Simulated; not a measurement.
# CH8Si2 (SMILES [SiH3]C[SiH3]): CCSD/6-31+G(d) (density fitting with def2-universal-jkfit, Cartesian functions, start density atoms)

Aim: the vertical ionisation energy of CH8Si2 at CCSD/6-31+G* (density fitting with def2-universal-jkfit, Cartesian functions, start density atoms), from 2 runs. 

The calculation is run with an electronic-structure code.

8 further runs of the same task are left out: 1 that didn't finish, 7 set aside as unsound or not needed. Runs told in other sessions of the task aren't counted.

### Step 1. The molecule

The species is CH8Si2 (11 atoms), meant as a singlet with charge 0. SMILES: `[SiH3]C[SiH3]`. The shape is that of a PBE0-D4/def2-TZVP optimisation.

Bond lengths: Si1–C2 1.872 Å, C2–Si3 1.872 Å, Si1–H4 1.488 Å, Si1–H5 1.487 Å, Si1–H6 1.487 Å, C2–H7 1.095 Å, C2–H8 1.095 Å, Si3–H9 1.487 Å, Si3–H10 1.487 Å, Si3–H11 1.488 Å. Some angles: Si1–C2–Si3 114.4°, Si1–C2–H7 108.8°, Si1–C2–H8 108.8°, Si3–C2–H7 108.8°, Si3–C2–H8 108.8°, C2–Si1–H4 111.1°, C2–Si1–H5 110.2°, C2–Si1–H6 110.2°, C2–Si3–H9 110.2°, C2–Si3–H10 110.2°.

### Step 2. The energy at CCSD/6-31+G(d) (density fitting with def2-universal-jkfit, Cartesian functions, start density atoms)

Input file in.yaml:

```yaml
crystal:
  periodic: [false, false, false]
  atoms:
    - symbol: Si
      position_ang: [-1.158980, 1.034720, -0.344660]
    - symbol: C
      position_ang: [-0.286340, -0.621440, -0.365590]
    - symbol: Si
      position_ang: [1.335180, -0.652340, 0.569590]
    - symbol: H
      position_ang: [-2.435800, 0.976800, -1.106490]
    - symbol: H
      position_ang: [-0.293510, 2.078920, -0.955560]
    - symbol: H
      position_ang: [-1.463790, 1.436810, 1.054620]
    - symbol: H
      position_ang: [-0.954100, -1.377620, 0.060730]
    - symbol: H
      position_ang: [-0.099440, -0.908830, -1.405770]
    - symbol: H
      position_ang: [1.110650, -0.304370, 1.998260]
    - symbol: H
      position_ang: [2.282060, 0.336720, -0.011600]
    - symbol: H
      position_ang: [1.964060, -1.999380, 0.506460]
basis:
  gaussian: {orbitals: 6-31+G_st_.json, fitting: {mean_field: def2-universal-jkfit}}
magnetization: {spin_polarized: false, initial_magnetization: 0}
hamiltonian: {pseudopotentials: {relativity: none}}
correlation: {method: ccsd, frozen_orbitals: {C: 1, H: 0, Si: 5}}
accuracy: high
output: {orbitals: {seedname: orbitals}}
```

The basis set 6-31+G* is read from a file made from the Basis Set Exchange's data (not shown).

Command:

```bash
$ dft run in.yaml --threads 1 --pin off --max-ram 3480MiB --events-out events.jsonl --progress --plain --runs-dir runs
```

Output:

```text
Warning: RAYON_NUM_THREADS=1 ignored (pool sized by the plan → 1); use --threads N
Functional definition: HF
  name "HF"
  exchange = exact_x
  correlation = 0
475 factors; integrals over basis functions are off by at most 7.7e-2 eV
mean field evaluation 1: about -16878.4231 eV, gradient 2.7e1 eV
mean field evaluation 2: about -16880.2793 eV, gradient 1.1e1 eV
mean field evaluation 4: about -16880.6760 eV, gradient 2.3e-1 eV
mean field evaluation 8: about -16880.6765 eV, gradient 7.6e-9 eV
mean field -16880.67654185 eV, -620.3534207795 hartree, gradient 7.6e-9 eV, S^2 0.000000; 0 other end points of the search recorded, 0 dependent functions left out
11 core orbitals not correlated: weight in the atoms' cores, before any rotation towards them, 1.000 or more for the frozen orbitals, at most 0.000 for the correlated occupied ones
reference -16880.67654185 eV, -620.3534207795 hartree; 10, 10 occupied and 60, 60 virtual orbitals, 475 factors
second order -8.01358290 eV of doubles, -0.00000000 eV of singles
cycle   1  -8.97995806 eV  change   -9.7e-1 eV  update   8.2e-2
cycle   2  -9.41036571 eV  change   -4.3e-1 eV  update   2.9e-2
cycle   3  -9.44506740 eV  change   -3.5e-2 eV  update   7.6e-3
cycle   4  -9.44241651 eV  change    2.7e-3 eV  update   2.2e-3
cycle   5  -9.44195252 eV  change    4.6e-4 eV  update   5.5e-4
cycle   6  -9.44188379 eV  change    6.9e-5 eV  update   1.7e-4
cycle   7  -9.44188802 eV  change   -4.2e-6 eV  update   4.1e-5
cycle   8  -9.44189751 eV  change   -9.5e-6 eV  update   1.4e-5
cycle   9  -9.44189943 eV  change   -1.9e-6 eV  update   4.2e-6
cycle  10  -9.44189912 eV  change    3.2e-7 eV  update   1.2e-6
cycle  11  -9.44189917 eV  change   -5.1e-8 eV  update   3.6e-7
cycle  12  -9.44189917 eV  change   -6.8e-9 eV  update   1.3e-7
cycle  13  -9.44189928 eV  change   -1.1e-7 eV  update   4.9e-8
cycle  14  -9.44189931 eV  change   -3.1e-8 eV  update   2.5e-8
cycle  15  -9.44189950 eV  change   -1.9e-7 eV  update   8.6e-8
cycle  16  -9.44189954 eV  change   -4.0e-8 eV  update   2.1e-8
cycle  17  -9.44189956 eV  change   -1.3e-8 eV  update   5.3e-9
cycle  18  -9.44189956 eV  change   -2.3e-9 eV  update   1.7e-9
cycle  19  -9.44189956 eV  change  -6.1e-10 eV  update  4.5e-10
Total energy: -16890.11844141 eV, -620.7004041883 hartree
```

It took 3.3 s on 1 thread of Arm Neoverse V1, shared host.

### Step 3. The doublet cation at the same level

in.yaml, as its differences from that of step 2:

```diff
@@ -27,6 +27,7 @@
   gaussian: {orbitals: 6-31+G_st_.json, fitting: {mean_field: def2-universal-jkfit}}
-magnetization: {spin_polarized: false, initial_magnetization: 0}
-hamiltonian: {pseudopotentials: {relativity: none}}
+output: {orbitals: {seedname: orbitals}}
 correlation: {method: ccsd, frozen_orbitals: {C: 1, H: 0, Si: 5}}
 accuracy: high
-output: {orbitals: {seedname: orbitals}}
+magnetization: {spin_polarized: true, initial_magnetization: 1}
+hamiltonian: {pseudopotentials: {relativity: none}}
+total_charge: 1
```

The basis set 6-31+G* is read from a file made from the Basis Set Exchange's data (not shown).

Command:

```bash
$ dft run in.yaml --threads 1 --pin off --max-ram 3480MiB --events-out events.jsonl --progress --plain --runs-dir runs
```

Output:

```text
Warning: RAYON_NUM_THREADS=1 ignored (pool sized by the plan → 1); use --threads N
[... 21 lines left out ...]
11 core orbitals not correlated: weight in the atoms' cores, before any rotation towards them, 1.000 or more for the frozen orbitals, at most 0.000 for the correlated occupied ones
[... 33 lines left out ...]
Total energy: -16879.42207087 eV, -620.3073198212 hartree
```

Wall time 27 s (1 thread of Arm Neoverse V1, shared host); peak memory 0.46 GiB.

### Step 4. Outcome

At CCSD/6-31+G* (density fitting with def2-universal-jkfit, Cartesian functions, start density atoms), 11 core orbitals frozen:

```
                                                                  quantity          value
                                              singlet CH8Si2: total energy  -620.70040 Eh
                       singlet CH8Si2: HOMO energy (Hartree–Fock orbitals)      -11.84 eV
                       singlet CH8Si2: LUMO energy (Hartree–Fock orbitals)        1.60 eV
                     singlet CH8Si2: HOMO–LUMO gap (Hartree–Fock orbitals)       13.44 eV
              singlet CH8Si2: correlation energy (11 core orbitals frozen)     -347.0 mEh
                                             singlet CH8Si2: T1 diagnostic          0.013
                                              doublet cation: total energy  -620.30732 Eh
doublet cation: HOMO energy (Hartree–Fock orbitals) (highest over α and β)      -18.02 eV
 doublet cation: LUMO energy (Hartree–Fock orbitals) (lowest over α and β)       -8.78 eV
              doublet cation: correlation energy (11 core orbitals frozen)     -332.5 mEh
                         doublet cation: ⟨S²⟩ of the reference determinant          0.769
                                             doublet cation: T1 diagnostic          0.035
                        vertical ionisation energy (to the doublet cation)      10.696 eV
```

What this shows: Removing an electron at fixed nuclei costs 10.70 eV (1032 kJ/mol).
